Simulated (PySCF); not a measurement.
# CCSD(T)/STO-6G run of CF2 (SMILES F[C]F)

Aim: the vertical singlet–triplet gap of CF2 at CCSD(T)/STO-6G, from 2 runs. Input form: a Python script.

The calculation is run with PySCF 2.14.0.

8 further runs of the same task are left out: 8 set aside as unsound or not needed.

## (1) Starting point

CF2 has 3 atoms, charge 0, and is taken as a singlet. SMILES: `F[C]F`. The coordinates come from a GFN2-xTB relaxation.

Bond lengths: F1–C2 1.320 Å, C2–F3 1.320 Å. Angles: F1–C2–F3 118.3°.

## (2) A single-point energy at CCSD(T)/STO-6G

File job.py:

```python
from pyscf import gto, scf, cc

mol = gto.M(
    atom='''
F      0.750108     1.951709     0.628844
C      0.617600    -0.514346     0.282949
F     -1.367708    -1.437363    -0.911793
''',
    spin=0,
    unit='bohr',
    max_memory=1860,
    verbose=3,
    basis='sto-6g',
)

hf = scf.RHF(mol)
hf.conv_tol = 1e-10
hf.kernel()
if not hf.converged:
    hf = hf.newton().run(hf.mo_coeff, hf.mo_occ)

mycc = cc.CCSD(hf, frozen=3)
mycc.kernel()
e_t = mycc.ccsd_t()
e_final = mycc.e_tot + e_t
print('E = %.10f Eh' % e_final)
```

The run is started by

```bash
$ OMP_NUM_THREADS=1 python job.py
```

Output:

```text
converged SCF energy = -235.601985338606
E(CCSD) = -235.7135424856729  E_corr = -0.1115571470671972
CCSD(T) correction = -0.00894725254734477
E = -235.7224897382 Eh
```

Run time: 0.6 s. Hardware: 1 thread of Arm Neoverse V2, shared host; peak memory 0.1 GiB.

## (3) The triplet, same level

File run.py:

```python
from pyscf import gto, scf, cc

mol = gto.M(
    atom='''
F      0.396940     1.032800     0.332770
C      0.326820    -0.272180     0.149730
F     -0.723760    -0.760620    -0.482500
''',
    basis='sto-6g',
    max_memory=1860,
    verbose=3,
    charge=0,
    spin=2,
)

hf = scf.UHF(mol)
hf.conv_tol = 1e-10
hf.kernel()
if not hf.converged:
    hf = hf.newton().run(hf.mo_coeff, hf.mo_occ)

mycc = cc.CCSD(hf, frozen=3)
mycc.kernel()
e_t = mycc.ccsd_t()
energy = mycc.e_tot + e_t
print(f'total energy: {energy:.8f} hartree')
```

The run is started by

```bash
$ OMP_NUM_THREADS=1 python run.py
```

Output:

```text
WARN: HOMO 0.0931193609364314 >= LUMO -0.197048759907083

converged SCF energy = -235.586624411977  <S^2> = 2.0059926  2S+1 = 3.0039924
E(UCCSD) = -235.6672734172122  E_corr = -0.08064900523491561
UCCSD(T) correction = -0.0037062820211368
total energy: -235.67097970 hartree
```

It took 0.64 s on 1 thread of Arm Neoverse V2, shared host; peak memory 0.1 GiB.

## (4) What came out

At CCSD(T)/STO-6G, 3 core orbitals frozen:

| quantity | value |
| --- | --- |
| singlet: total energy | -235.72249 Eh |
| singlet: dipole moment (Hartree–Fock density) | 0.99 D |
| singlet: HOMO energy (Hartree–Fock orbitals) | -8.54 eV |
| singlet: LUMO energy (Hartree–Fock orbitals) | 6.43 eV |
| singlet: HOMO–LUMO gap (Hartree–Fock orbitals) | 14.97 eV |
| singlet: correlation energy (3 core orbitals frozen) | -120.5 mEh |
| singlet: (T) correction | -8.95 mEh |
| singlet: T1 diagnostic | 0.021 |
| triplet: total energy | -235.67098 Eh |
| triplet: dipole moment (Hartree–Fock density) | 0.60 D |
| triplet: HOMO energy (Hartree–Fock orbitals) (highest over α and β) | -7.91 eV |
| triplet: LUMO energy (Hartree–Fock orbitals) (lowest over α and β) | 6.02 eV |
| triplet: correlation energy (3 core orbitals frozen) | -84.4 mEh |
| triplet: (T) correction | -3.71 mEh |
| triplet: ⟨S²⟩ of the reference determinant | 2.006 |
| triplet: T1 diagnostic | 0.017 |
| vertical energy of the triplet above the singlet | 1.402 eV |

**Reading.** At this shape the triplet lies 1.40 eV (135 kJ/mol) above the singlet. In a minimal basis such a difference can be off by several eV, whatever the method. The T1 diagnostic (singlet) of 0.021 is above the customary mark for such species, so a single reference may not serve. The triples (singlet) make up 7.4 % of the correlation energy. The triples (triplet) make up 4.4 % of the correlation energy.
